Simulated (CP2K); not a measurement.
**GFN2-xTB run of OH (SMILES [OH])**

What is the vertical electron affinity of OH at GFN2-xTB? 

Program for the calculation: CP2K 2026.2.

4 further runs of the same task are left out: 2 that didn't finish, 2 set aside as unsound or not needed.

## Step 1: The molecule

OH has 2 atoms, charge 0, and is taken as a doublet. As SMILES, `[OH]`. The shape is that of a PBE0-D4/def2-TZVP optimisation.

Bond lengths: O1–H2 0.973 Å.

## Step 2: The energy at GFN2-xTB

Contents of molecule.xyz:

```xyz
2

O      0.415880    -0.133150     0.214550
H     -0.415880     0.133150    -0.214550
```

Contents of gas.inp:

```
&GLOBAL
 PROJECT gas
 RUN_TYPE ENERGY
 PRINT_LEVEL MEDIUM
&END GLOBAL

&FORCE_EVAL
 METHOD Quickstep
 &DFT
  MULTIPLICITY 2
  UKS T
  ! Quickstep
  &QS
   METHOD XTB
   EPS_DEFAULT 1.0E-10
   &XTB
    GFN_TYPE TBLITE
    &TBLITE
     METHOD GFN2
    &END TBLITE
    CHECK_ATOMIC_CHARGES F
   &END XTB
  &END QS
  &POISSON
   PERIODIC NONE
   POISSON_SOLVER ANALYTIC
  &END POISSON
  ! SCF settings
  &SCF
   SCF_GUESS ATOMIC
   EPS_SCF 1.0E-07
   MAX_SCF 150
   ADDED_MOS 8
   &DIAGONALIZATION
    ALGORITHM STANDARD
   &END DIAGONALIZATION
   &MIXING
    METHOD DIRECT_P_MIXING
    ALPHA 0.4
   &END MIXING
   &SMEAR ON
    METHOD FERMI_DIRAC
    ELECTRONIC_TEMPERATURE [K] 300
    FIXED_MAGNETIC_MOMENT 1.0
   &END SMEAR
  &END SCF
  &PRINT
   &MOMENTS
    PERIODIC F
    REFERENCE COM
    MAX_MOMENT 1
   &END MOMENTS
   &MO ON
    ENERGIES T
    OCCUPATION_NUMBERS T
    NDIGITS 6
    &EACH
     QS_SCF 0
    &END EACH
    ADD_LAST NUMERIC
   &END MO
   &HIRSHFELD OFF
   &END HIRSHFELD
  &END PRINT
 &END DFT
 &SUBSYS
  &CELL
   ABC 16.8 16.3 16.4
   PERIODIC NONE
  &END CELL
  &TOPOLOGY
   COORD_FILE_NAME molecule.xyz
   COORD_FILE_FORMAT XYZ
   &CENTER_COORDINATES
   &END CENTER_COORDINATES
  &END TOPOLOGY
 &END SUBSYS
&END FORCE_EVAL
```

Run with:

```console
$ OMP_NUM_THREADS=1 cp2k.psmp -i gas.inp > gas.out 2>&1
```

What it wrote:

```text
CP2K| version string:                                       CP2K version 2026.2
[...]
 GLOBAL| Method name                                                        CP2K
[...]
 GLOBAL| Run type                                                         ENERGY
[...]
 *** WARNING in qs_environment.F:2191 :: More ADDED_MOs requested for beta ***
 *** spin than available.                                                  ***
[...]
                             - Atoms:                                          2
[...]
                             - Spherical basis functions:                      5
[...]
 Number of electrons:                                                          4
[...]
  *** SCF run converged in    11 steps ***
[...]
  Fermi energy:                                                -0.20257925244217
[...]
 TB_DIPOLE| Moment [Debye]         -1.31599823       0.42133588      -0.67891560
 TB_DIPOLE| Derivative [a.u.]       0.00000000       0.00000000       0.00000000
[...]
 ENERGY| Total FORCE_EVAL ( QS ) energy [hartree]             -4.443452089741424
[...]
```

Run time: 0.28 s. Hardware: 1 thread of Arm Neoverse V1, shared host.

## Step 3: The singlet anion, same level

molecule.xyz is that of step 2.

Edit gas.inp of step 2 so:

```diff
@@ -1,13 +1,5 @@
-&GLOBAL
- PROJECT gas
- RUN_TYPE ENERGY
- PRINT_LEVEL MEDIUM
-&END GLOBAL
-
 &FORCE_EVAL
- METHOD Quickstep
+ METHOD QUICKSTEP
  &DFT
-  MULTIPLICITY 2
-  UKS T
-  ! Quickstep
+  CHARGE -1
   &QS
@@ -27,3 +19,2 @@
   &END POISSON
-  ! SCF settings
   &SCF
@@ -43,5 +34,5 @@
     ELECTRONIC_TEMPERATURE [K] 300
-    FIXED_MAGNETIC_MOMENT 1.0
    &END SMEAR
   &END SCF
+  # extra output
   &PRINT
@@ -65,3 +56,5 @@
  &END DFT
+ # atoms, cell and kinds
  &SUBSYS
+  # vacuum box
   &CELL
@@ -78 +71,7 @@
 &END FORCE_EVAL
+
+&GLOBAL
+ PROJECT gas
+ RUN_TYPE ENERGY
+ PRINT_LEVEL MEDIUM
+&END GLOBAL
```

Run with:

```console
$ OMP_NUM_THREADS=1 cp2k.psmp -i gas.inp > gas.out 2>&1
```

What it wrote:

```text
CP2K| version string:                                       CP2K version 2026.2
[...]
 GLOBAL| Method name                                                        CP2K
[...]
 GLOBAL| Run type                                                         ENERGY
[...]
                             - Atoms:                                          2
[...]
                             - Spherical basis functions:                      5
[...]
 Number of electrons:                                                          8
[...]
  *** SCF run converged in    10 steps ***
[...]
  Fermi energy:                                                 0.45040781779824
[...]
 TB_DIPOLE| Moment [Debye]         -0.35025454       0.11213906      -0.18069422
 TB_DIPOLE| Derivative [a.u.]       0.00000000       0.00000000       0.00000000
[...]
 ENERGY| Total FORCE_EVAL ( QS ) energy [hartree]             -4.681645675933371
[...]
```

It took 0.26 s on 1 thread of Arm Neoverse V1, shared host.

## Step 4: Summary of results

Level: GFN2-xTB.

| quantity | value |
| --- | --- |
| doublet OH: total energy | -4.44345 Eh |
| doublet OH: dipole moment (from atomic charges alone) | 1.54 D |
| doublet OH: HOMO energy (highest over α and β) | -12.84 eV |
| doublet OH: LUMO energy (lowest over α and β) | -12.70 eV |
| doublet OH: dispersion energy | -0.14 kJ/mol |
| singlet anion: total energy | -4.68165 Eh |
| singlet anion: HOMO energy | -0.29 eV |
| singlet anion: LUMO energy | 13.17 eV |
| singlet anion: HOMO–LUMO gap | 13.46 eV |
| singlet anion: dispersion energy | -0.39 kJ/mol |
| vertical electron affinity (to the singlet anion) | 6.482 eV |

**Reading.** At fixed nuclei the extra electron is bound by 6.48 eV (625 kJ/mol). A minimal valence basis can't be trusted even for the sign of an electron affinity. xTB total energies overstate such differences by several eV unless an empirical shift is taken off; none is applied here. The dipole (doublet OH) comes from point charges on the atoms alone, without atomic dipoles, so it is partial.
